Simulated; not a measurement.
Input (RI-MP2/cc-pV(Q+d)Z):
A basis named .json is the Basis Set Exchange file of that set.

Input:
```yaml
crystal:
  periodic: [false, false, false]
  atoms:
    - {symbol: C, position_ang: [-0.04611676, 1.10658486, -0.24043606]}
    - {symbol: S, position_ang: [-0.01350845, -0.55406625, 0.19009309]}
    - {symbol: H, position_ang: [0.62811865, -1.02039440, -0.89361830]}
    - {symbol: H, position_ang: [-0.51679079, 1.78106912, 0.45592676]}
    - {symbol: H, position_ang: [0.38150795, 1.46487603, -1.16118149]}
basis:
  gaussian:
    orbitals: cc-pV_Q+d_Z.json
    fitting: {mean_field: def2-universal-jkfit, correlation: cc-pVQZ-RIFIT.json}
magnetization: {spin_polarized: true, initial_magnetization: 1}
correlation: {method: mp2, electrons: outside_noble_gas}
```

Output:

```
Functional definition: HF
integrals: 0.13 GiB planned
257 factors; integrals over basis functions are off by at most 5.6e0 eV
455 factors; integrals over basis functions are off by at most 6.4e-1 eV
mean field: 0.47 GiB planned
mean field evaluation 1: about -11893.4461 eV, gradient 1.5e1 eV
mean field evaluation 2: about -11894.7072 eV, gradient 7.2e0 eV
mean field evaluation 4: about -11895.0992 eV, gradient 1.0e0 eV
mean field evaluation 8: about -11895.1328 eV, gradient 1.6e-6 eV
mean field -11895.13281366 eV, -437.1380680915 hartree, gradient 1.6e-6 eV, S^2 0.771421; 0 other end points of the search recorded, 0 dependent functions left out
6 core orbitals not correlated
reference -11895.13281366 eV, -437.1380680915 hartree; 7, 6 occupied and 196, 197 virtual orbitals, 455 factors
second order -9.62517694 eV of doubles, -0.00000000 eV of singles
Total energy: -11904.75799061 eV, -437.4917868200 hartree
```

It need not be the lowest isomer of its formula.
